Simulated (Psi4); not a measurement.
# CASSCF(7,8)/def2-SVP (density fitting, density fitting for correlation, nat orbs yes, sweep point 5) run of C2H2N (SMILES [CH2]C#N)

What is the energy change on altering one bond length of C2H2N at CASSCF(7,8)/def2-SVP (density fitting, density fitting for correlation, nat orbs yes, sweep point 5)? 

Program for the calculation: Psi4 1.11.

## 1. The system as given

C2H2N: 5 atoms, total charge 0, spin state doublet. SMILES: `[CH2]C#N`. The coordinates come from a PBE0-D4/def2-TZVP relaxation.

Bond lengths: C1–C2 1.376 Å, C2–N3 1.165 Å, C1–H4 1.081 Å, C1–H5 1.081 Å. Angles: C1–C2–N3 180.0°, C2–C1–H4 120.0°, C2–C1–H5 120.0°, H4–C1–H5 119.9°.

## 2. A single-point energy at CASSCF(7,8)/def2-SVP (density fitting, density fitting for correlation, nat orbs yes, sweep point 5)

Contents of input.in:

```
memory 1600 MB

molecule mol {
  0 2
  C     -0.303900     0.342000    -0.317400
  C      0.458100    -0.524000     0.433100
  N      1.103000    -1.256900     1.068300
  H     -1.157100    -0.027100    -0.869600
  H     -0.050200     1.392300    -0.355600
  symmetry c1
}

set {
  basis def2-SVP
  reference rohf
  puream true
  scf_type df
  restricted_docc [7]
  active [8]
  mcscf_type df
  mcscf_maxiter 80
  mcscf_r_convergence 0.0001
  mcscf_e_convergence 1e-06
  nat_orbs true
  maxiter 150
}

e = energy("casscf")
```

Started as:

```bash
$ psi4 input.in input.out -n 1
```

input.out:

```text
[...]
  Running in c1 symmetry.
[...]
  Nuclear repulsion =   53.104677053252523
[...]
  Multiplicity = 2
[...]
  Nalpha       = 11
  Nbeta        = 10
[...]
    Number of basis functions: 52
[...]
   @DF-ROHF iter   1:  -131.12067595488426   -9.34788e-01   4.58325e-03 DIIS
[...]
   @DF-ROHF iter  13:  -131.18898702256215   -1.98952e-12   3.65493e-09 DIIS
[...]
    Orbital Energies [Eh]
    ---------------------
    Doubly Occupied:
       1A    -15.586587     2A    -11.302700     3A    -11.291543
       4A     -1.214350     5A     -1.017036     6A     -0.718611
       7A     -0.659721     8A     -0.565055     9A     -0.507096
      10A     -0.469847
    Singly Occupied:
      11A     -0.174820
[...]
Warning: iopen=0,opentype!=closed. Making iopen=1
[...]
      Warning! Maxstep = 3.65, scaling to 0.50
   @DF-MCSCF  2:   -131.262873955884   -1.6874e-02  5.75e-03  4.38e-06   11    1  TS
[...]
   @DF-MCSCF Final Energy: -131.312218975424230
[...]
   ==> Energetics <==
    SCF energy =         -131.188987022562117
    Total MCSCF energy = -131.312218975424230
[...]
 Multipole Moments:
 ------------------------------------------------------------------------------------
     Multipole            Electronic (a.u.)      Nuclear  (a.u.)        Total (a.u.)
 ------------------------------------------------------------------------------------
 L = 1.  Multiply by 2.5417464519 to convert [e a0] to [Debye]
 Dipole X            :          1.1501263           -1.8871716           -0.7370453
 Dipole Y            :         -1.3070061            2.1446184            0.8376123
 Dipole Z            :          1.1327339           -1.8586655           -0.7259316
 Magnitude           :                                                    1.3310923
[...]
```

Run time: 14 s. Hardware: 1 thread of AMD EPYC 7B13 (Zen 3), shared host; peak memory 0.19 GiB.

## 3. The distorted shape at the same level

Contents of c2h2n.dat:

```
memory 1.6 GB

molecule mol {
  0 2
  C      0.378694     0.637295     0.124382
  C      1.140694    -0.228705     0.874882
  N      1.785594    -0.961605     1.510082
  H     -1.157100    -0.027100    -0.869600
  H      0.632394     1.687595     0.086182
  symmetry c1
}

set basis def2-SVP
set reference rohf
set puream true
set scf_type df
set restricted_docc [7]
set active [8]
set mcscf_type df
set mcscf_maxiter 80
set mcscf_r_convergence 0.0001
set mcscf_e_convergence 1e-06
set nat_orbs true
set maxiter 150

energy("casscf")
print_variables()
```

Started as:

```bash
$ psi4 -n 1 c2h2n.dat c2h2n.out
```

c2h2n.out:

```text
[...]
  Running in c1 symmetry.
[...]
  Nuclear repulsion =   51.126196453540317
[...]
  Multiplicity = 2
[...]
  Nalpha       = 11
  Nbeta        = 10
[...]
    Number of basis functions: 52
[...]
   @DF-ROHF iter   1:  -130.92061412975301   -1.04648e+00   5.24610e-03 DIIS
[...]
   @DF-ROHF iter  13:  -131.03192133054574   -5.40012e-12   8.17285e-09 DIIS
[...]
    Orbital Energies [Eh]
    ---------------------
    Doubly Occupied:
       1A    -15.595346     2A    -11.353262     3A    -11.299786
       4A     -1.220954     5A     -1.000950     6A     -0.709396
       7A     -0.573976     8A     -0.531010     9A     -0.513377
      10A     -0.426816
    Singly Occupied:
      11A     -0.178864
[...]
Warning: iopen=0,opentype!=closed. Making iopen=1
[...]
   @DF-MCSCF Final Energy: -131.177422281607960
[...]
   ==> Energetics <==
    SCF energy =         -131.031921330545714
    Total MCSCF energy = -131.177422281607960
[...]
 Multipole Moments:
 ------------------------------------------------------------------------------------
     Multipole            Electronic (a.u.)      Nuclear  (a.u.)        Total (a.u.)
 ------------------------------------------------------------------------------------
 L = 1.  Multiply by 2.5417464519 to convert [e a0] to [Debye]
 Dipole X            :          1.8895106           -2.4949017           -0.6053911
 Dipole Y            :         -1.0394454            1.8817100            0.8422646
 Dipole Z            :          1.6225302           -2.2519948           -0.6294646
 Magnitude           :                                                    1.2133152
[...]
```

Wall time 13 s (1 thread of AMD EPYC 7B13 (Zen 3), shared host); peak memory 0.19 GiB.

## 4. Summary of results

Level: CASSCF(7,8)/def2-SVP (density fitting, density fitting for correlation, nat orbs yes, sweep point 5).

```
                                                         quantity          value
                                        first shape: total energy  -131.31222 Eh
                  first shape: dipole moment (correlated density)         3.38 D
                                    distorted shape: total energy  -131.17742 Eh
              distorted shape: dipole moment (correlated density)         3.08 D
energy change with the C1–H4 bond stretched from 1.081 to 1.946 Å       3.668 eV
```

**Reading.** With the C1–H4 bond stretched from 1.081 to 1.946 Å the energy rises by 3.67 eV (85 kcal/mol). The first shape isn't relaxed at this level, so the change isn't measured from a minimum.
